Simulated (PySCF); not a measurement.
# C₃H₆F₂O: NMR shifts, electronic excitations and K edges in gas and solvents

Aim: compute the NMR shifts, electronic excitations and K edges of C₃H₆F₂O (`CCOC(F)F`), and see what a dielectric continuum does where one was used.

The runs use PySCF 2.14.0, with density-fitted response routines of our own; the level of theory stands in each step. All values are computed, except where a source is named. Atoms are numbered from 0 throughout.

## Step 1: The molecule as given

12 atoms, charge 0, multiplicity 1; geometry from: GFN2-xTB.

Bonds of the start (Å): C0–C1 1.52, C1–O2 1.43, O2–C3 1.34, C3–F4 1.37, C3–F5 1.34, C0–H6 1.09, C0–H7 1.09, C0–H8 1.09, C1–H9 1.10, C1–H10 1.10, C3–H11 1.11.

## Step 2: Geometry optimisation at PBE0-D3(BJ)/def2-SVP

What the job is given:

```
{"job": {"xc": "PBE0", "basis": "def2-SVP", "d3": "d3bj", "grid": 1, "kind": "geom"}, "charge": 0, "multiplicity": 1}
C     -1.811576    -0.115879     0.109614
C     -0.357159    -0.429342    -0.187496
O      0.448893     0.557476     0.460797
C      1.755559     0.496677     0.166236
F      2.360134    -0.584630     0.741174
F      2.363144     1.574567     0.675294
H     -1.981568    -0.137186     1.181629
H     -2.061420     0.873745    -0.261458
H     -2.448699    -0.852945    -0.370156
H     -0.161884    -0.397785    -1.268673
H     -0.087925    -1.423282     0.190245
H      1.983699     0.437898    -0.919102
```

Launch:

```
> OMP_NUM_THREADS=1 python probes_run.py task.json out
```

This one command runs all jobs of the session in turn.

Output:

```text
step   0  E = -392.14068020  max force = 0.016612
step   1  E = -392.14150522  max force = 0.009054
step   2  E = -392.14163737  max force = 0.003989
step   3  E = -392.14172143  max force = 0.000940
step   4  E = -392.14175358  max force = 0.000958
step   5  E = -392.14178029  max force = 0.002424
step   6  E = -392.14179376  max force = 0.002326
step   7  E = -392.14178968  max force = 0.000941
step   8  E = -392.14178826  max force = 0.000472
step   9  E = -392.14179184  max force = 0.000274
optimisation converged
```

It took 2.1 min on 1 thread, shared host.

The steps of the relaxation:

| step | energy from step 0 (eV) | largest force component (eV/Å) |
| --- | --- | --- |
| 0 | 0.0000 | 0.8542 |
| 1 | -0.0224 | 0.4656 |
| 2 | -0.0260 | 0.2051 |
| 3 | -0.0283 | 0.0483 |
| 4 | -0.0292 | 0.0493 |
| 5 | -0.0299 | 0.1246 |
| 6 | -0.0303 | 0.1196 |
| 7 | -0.0302 | 0.0484 |
| 8 | -0.0302 | 0.0243 |
| 9 | -0.0302 | 0.0141 |

Distances of close pairs at the start and the end, largest changes first:

| bond | before (Å) | after (Å) | change (Å) |
| --- | --- | --- | --- |
| C0–H6 | 1.086 | 1.100 | +0.014 |
| C0–H7 | 1.086 | 1.100 | +0.014 |
| C1–O2 | 1.430 | 1.416 | -0.014 |
| C0–H8 | 1.086 | 1.099 | +0.013 |
| C3–F4 | 1.366 | 1.355 | -0.011 |
| C0–C1 | 1.517 | 1.507 | -0.011 |
| C1–H9 | 1.099 | 1.108 | +0.009 |
| C1–H10 | 1.097 | 1.104 | +0.007 |

The end geometry stands in the next job.

| at the end point | value |
| --- | --- |
| point group (found at 0.08 Å tolerance) | C1 |
| rotational constants (GHz, main isotopes) | 8.215, 1.987, 1.707 |
| dipole moment (D) | 2.83 |

## Step 3: Nuclear shieldings: PBE0/pcSseg-1 in benzene

What the job is given:

```
{"job": {"kind": "nmr", "xc": "PBE0", "basis": "pcSseg-1", "solvent": "benzene", "pop": true}, "charge": 0, "multiplicity": 1}
C     -1.791740     0.089061    -0.120859
C     -0.362596    -0.372234    -0.241779
O      0.452662     0.490364     0.530478
C      1.779126     0.287850     0.408133
F      2.152773    -0.865311     1.012552
F      2.401211     1.290576     1.025307
H     -2.114893     0.064614     0.929914
H     -1.900173     1.119356    -0.489657
H     -2.455297    -0.564995    -0.704571
H     -0.027893    -0.350056    -1.297554
H     -0.248960    -1.409845     0.117616
H      2.116670     0.232626    -0.647007
```

Level: GIAO PBE0/pcSseg-1 NMR shielding, non-relativistic, IEF-PCM benzene.

Output:

```text
coarse grid: 10240 points
cycle   1  E = -392.2216154704  dE =  7.964e-01  |g| = 8.417e-01  |ddm| = 2.805e+00
cycle   2  E = -392.1244123530  dE =  9.720e-02  |g| = 1.167e+00  |ddm| = 9.745e-01
cycle   3  E = -392.3405871254  dE = -2.162e-01  |g| = 4.388e-02  |ddm| = 5.759e-01
cycle   4  E = -392.3407911369  dE = -2.040e-04  |g| = 2.919e-02  |ddm| = 4.032e-02
cycle   5  E = -392.3409547822  dE = -1.636e-04  |g| = 6.530e-03  |ddm| = 2.022e-02
cycle   6  E = -392.3409604001  dE = -5.618e-06  |g| = 2.455e-03  |ddm| = 4.406e-03
final grid: 100272 points
cycle   7  E = -392.3998756957  dE = -3.082e-05  |g| = 1.091e-02  |ddm| = 1.786e-02
cycle   8  E = -392.3998565885  dE =  1.911e-05  |g| = 1.530e-02  |ddm| = 1.336e-02
cycle   9  E = -392.3998966720  dE = -4.008e-05  |g| = 9.620e-04  |ddm| = 8.043e-03
cycle  10  E = -392.3998968621  dE = -1.900e-07  |g| = 2.114e-04  |ddm| = 7.780e-04
cycle  11  E = -392.3998968687  dE = -6.661e-09  |g| = 8.584e-05  |ddm| = 1.538e-04
cycle  12  E = -392.3998968697  dE = -9.881e-10  |g| = 1.390e-05  |ddm| = 4.784e-05
converged SCF energy = -392.3998968697

GIAO shielding tensors (ppm)
atom      isotropic    diamagn.    paramagn.     s11        s22        s33       span
  0 C      168.462     246.646     -78.184    154.465    167.106    183.815     29.350
  1 C      121.358     246.533    -125.175     93.079    105.367    165.627     72.548
  2 O      219.520     400.858    -181.339    156.319    208.387    293.853    137.534
  3 C       62.467     238.519    -176.051     45.455     63.049     78.898     33.444
  4 F      276.753     473.266    -196.513    210.727    253.631    365.900    155.173
  5 F      279.985     469.591    -189.606    194.144    297.669    348.142    153.998
  6 H       29.715      28.786       0.929     25.784     27.978     35.383      9.599
  7 H       29.798      28.930       0.868     25.913     27.913     35.569      9.657
  8 H       30.102      27.855       2.247     26.218     27.195     36.893     10.675
  9 H       27.802      30.886      -3.084     23.658     27.556     32.191      8.532
 10 H       27.522      30.608      -3.086     22.337     28.311     31.918      9.582
 11 H       25.340      27.769      -2.429     23.144     23.512     29.364      6.219
```

Wall time 33 s (1 thread, shared host).

The references, computed at this level on geometries of the same kind, shield at (ppm): 1H TMS 31.25, 13C TMS 184.9, 19F CFCl3 178.7, 17O H2O 338.8. Their shielding less the atom's gives the shift. The references are single molecules in the same continuum, so shifts against H2O, NH3, PH3, H3PO4 or CFCl3 are not on the usual liquid scales and can be off by tens of ppm. Atoms listed in one row are averaged.

| atoms | environment | σ (ppm) | δ (ppm) |
| --- | --- | --- | --- |
| C3 | sp3 CH bonded to 2 F and O | 62.5 | 122.4 |
| C1 | sp3 CH2 bonded to O | 121.4 | 63.5 |
| C0 | methyl carbon | 168.5 | 16.4 |
| H11 | hydrogen on an sp3 CH bonded to 2 F and O | 25.34 | 5.91 |
| H9, H10 | hydrogen on an sp3 CH2 bonded to O | 27.66 | 3.59 |
| H6, H7, H8 | hydrogen on a methyl carbon | 29.87 | 1.38 |
| O2 | ether oxygen | 219.5 | 119.3 |
| F4, F5 | fluorine of a CF2 group | 278.4 | -99.6 |

Charges from the same density, by scheme (e):

| atoms | Mulliken | IAO | Hirshfeld | ESP fit |
| --- | --- | --- | --- | --- |
| C0 | -0.30 | -0.42 | -0.12 | -0.40 |
| C1 | -0.02 | -0.05 | 0.01 | 0.33 |
| O2 | -0.48 | -0.38 | -0.15 | -0.38 |
| C3 | 0.68 | 0.61 | 0.20 | 0.47 |
| F4, F5 | -0.29 | -0.31 | -0.11 | -0.22 |

Mayer bond orders: C0–C1 1.08, C1–O2 0.86, O2–C3 1.06, C3–F4 0.95, C3–F5 1.01.

## Step 4: NMR shieldings: PBE0/pcSseg-1 in chloroform

Same as in step 3 but for these lines:

```diff
@@ -1,2 +1,2 @@
-{"job": {"kind": "nmr", "xc": "PBE0", "basis": "pcSseg-1", "solvent": "benzene", "pop": true}, "charge": 0, "multiplicity": 1}
+{"job": {"kind": "nmr", "xc": "PBE0", "basis": "pcSseg-1", "solvent": "chloroform", "pop": false}, "charge": 0, "multiplicity": 1}
 C     -1.791740     0.089061    -0.120859
```

Method: GIAO PBE0/pcSseg-1 NMR shielding, non-relativistic, IEF-PCM chloroform.

Output:

```text
coarse grid: 10240 points
cycle   1  E = -392.2250797843  dE =  7.931e-01  |g| = 8.375e-01  |ddm| = 2.805e+00
cycle   2  E = -392.1319786221  dE =  9.310e-02  |g| = 1.153e+00  |ddm| = 9.492e-01
cycle   3  E = -392.3425608523  dE = -2.106e-01  |g| = 4.275e-02  |ddm| = 5.600e-01
cycle   4  E = -392.3427603416  dE = -1.995e-04  |g| = 2.789e-02  |ddm| = 3.889e-02
cycle   5  E = -392.3429121555  dE = -1.518e-04  |g| = 6.237e-03  |ddm| = 1.931e-02
cycle   6  E = -392.3429173107  dE = -5.155e-06  |g| = 2.386e-03  |ddm| = 4.176e-03
final grid: 100272 points
cycle   7  E = -392.4018241957  dE = -3.077e-05  |g| = 1.097e-02  |ddm| = 1.791e-02
cycle   8  E = -392.4018053110  dE =  1.888e-05  |g| = 1.531e-02  |ddm| = 1.335e-02
cycle   9  E = -392.4018454451  dE = -4.013e-05  |g| = 9.487e-04  |ddm| = 7.971e-03
cycle  10  E = -392.4018456293  dE = -1.842e-07  |g| = 2.060e-04  |ddm| = 7.506e-04
cycle  11  E = -392.4018456356  dE = -6.261e-09  |g| = 8.504e-05  |ddm| = 1.496e-04
cycle  12  E = -392.4018456365  dE = -9.645e-10  |g| = 1.353e-05  |ddm| = 4.662e-05
converged SCF energy = -392.4018456365

GIAO shielding tensors (ppm)
atom      isotropic    diamagn.    paramagn.     s11        s22        s33       span
  0 C      168.609     246.790     -78.182    154.572    167.213    184.041     29.469
  1 C      121.297     246.565    -125.268     92.770    105.116    166.005     73.235
  2 O      220.654     401.163    -180.509    157.041    209.605    295.315    138.274
  3 C       62.411     238.561    -176.150     45.722     62.982     78.529     32.807
  4 F      278.559     473.420    -194.861    212.111    256.845    366.721    154.610
  5 F      282.077     469.780    -187.703    195.943    300.761    349.526    153.582
  6 H       29.747      28.833       0.915     25.820     28.009     35.414      9.594
  7 H       29.812      28.964       0.848     25.925     27.923     35.587      9.662
  8 H       30.033      27.801       2.232     26.134     27.103     36.862     10.728
  9 H       27.691      30.782      -3.091     23.504     27.459     32.108      8.604
 10 H       27.498      30.596      -3.098     22.289     28.286     31.921      9.632
 11 H       25.243      27.617      -2.374     23.019     23.417     29.294      6.275
```

Run time: 26 s. Hardware: 1 thread, shared host.

In short: δ C3 122.8, C1 63.9, C0 16.6, O2 120.3, H11 6.00, H9 3.65 ppm (means over like atoms).

## Step 5: Excited states and response: CAM-B3LYP/def2-SVPD

Same as in step 4 but for these lines:

```diff
@@ -1,2 +1,2 @@
-{"job": {"kind": "nmr", "xc": "PBE0", "basis": "pcSseg-1", "solvent": "chloroform", "pop": false}, "charge": 0, "multiplicity": 1}
+{"job": {"kind": "uv", "xc": "CAM-B3LYP", "basis": "def2-SVPD", "dynamic": true, "nstates": 6, "ntriplets": 0}, "charge": 0, "multiplicity": 1}
 C     -1.791740     0.089061    -0.120859
```

With the program's defaults for keys left out, this is: TDDFT CAM-B3LYP/def2-SVPD, vertical, gas phase, core orbitals frozen in the response.

Output:

```text
coarse grid: 10240 points
cycle   1  E = -392.2355873461  dE =  8.659e-01  |g| = 8.714e-01  |ddm| = 4.193e+00
cycle   2  E = -392.1924844948  dE =  4.310e-02  |g| = 1.058e+00  |ddm| = 1.552e+00
cycle   3  E = -392.3743531444  dE = -1.819e-01  |g| = 4.750e-02  |ddm| = 8.445e-01
cycle   4  E = -392.3747044136  dE = -3.513e-04  |g| = 2.302e-02  |ddm| = 6.849e-02
cycle   5  E = -392.3748093940  dE = -1.050e-04  |g| = 6.935e-03  |ddm| = 2.744e-02
cycle   6  E = -392.3748173201  dE = -7.926e-06  |g| = 2.508e-03  |ddm| = 6.994e-03
final grid: 100272 points
cycle   7  E = -392.4399273699  dE = -2.853e-05  |g| = 4.325e-03  |ddm| = 4.194e-02
cycle   8  E = -392.4399266310  dE =  7.389e-07  |g| = 4.981e-03  |ddm| = 8.746e-03
cycle   9  E = -392.4399310301  dE = -4.399e-06  |g| = 3.998e-04  |ddm| = 3.948e-03
cycle  10  E = -392.4399310578  dE = -2.775e-08  |g| = 1.794e-04  |ddm| = 5.338e-04
cycle  11  E = -392.4399310643  dE = -6.523e-09  |g| = 4.784e-05  |ddm| = 2.020e-04
cycle  12  E = -392.4399310647  dE = -3.577e-10  |g| = 8.106e-06  |ddm| = 3.896e-05
converged SCF energy = -392.4399310647

Static polarisability (au): isotropic 45.794, principal 41.381 43.061 52.941

Singlet excitations
state   eV       nm        f      main configurations
  1   8.4192    147.3   0.02325   H->L 0.91
  2   9.1396    135.7   0.02897   H->L+1 0.74, H->L+2 0.09
  3   9.4250    131.5   0.02471   H->L+2 0.73, H->L+1 0.12
  4   9.5810    129.4   0.03911   H->L+3 0.83
  5   9.8351    126.1   0.02287   H-1->L 0.88
  6  10.1981    121.6   0.03723   H-2->L 0.55, H-1->L+1 0.23
```

It took 68 s on 1 thread, shared host.

Frontier orbitals and where they lie:

| orbital | eV | atoms |
| --- | --- | --- |
| HOMO−3 | -12.52 | C0 31 %, H7 12 %, H8 12 % |
| HOMO−2 | -12.10 | C0 27 %, H6 14 %, C1 12 % |
| HOMO−1 | -11.59 | O2 38 %, C1 15 %, C0 11 % |
| HOMO | -10.33 | O2 52 %, C1 16 %, H10 8 % |
| LUMO | 1.24 | C1 20 %, C0 18 %, H9 12 % |
| LUMO+1 | 1.74 | C0 16 %, H11 16 %, C3 15 % |
| LUMO+2 | 2.19 | O2 17 %, F5 13 %, H10 12 % |

With each of the 6 states as a Gaussian band of 0.4 eV half-width at 1/e, the curve within the window shown has maxima at 146 nm (ε 1,000), 130 nm (ε 3,600) L/(mol cm). Beyond the last state computed it falls off for lack of states. The curve at chosen wavelengths:

(nm, ε (L/mol/cm)): (118, 927), (120, 1633), (121, 1951), (123, 2447), (124, 2651), (126, 3060), (128, 3426), (129, 3532), (131, 3486), (132, 3331), (134, 2819), (136, 2182), (137, 1870), (139, 1353), (140, 1174), (142, 989), (144, 975), (145, 991), (147, 993), (148, 959), (150, 813), (152, 604), (153, 496), (155, 304), (156, 228), (158, 117)

Further results of this job:

| property | computed |
| --- | --- |
| dipole moment (D) | 3.08 |
| polarisability (Å³) | 6.79 |
| HOMO–LUMO gap (eV) | 11.57 |
| −ε(HOMO) (eV) | 10.33 |
| C6 with itself (au) | 1060 |

(Continued in part 2 of 2.)
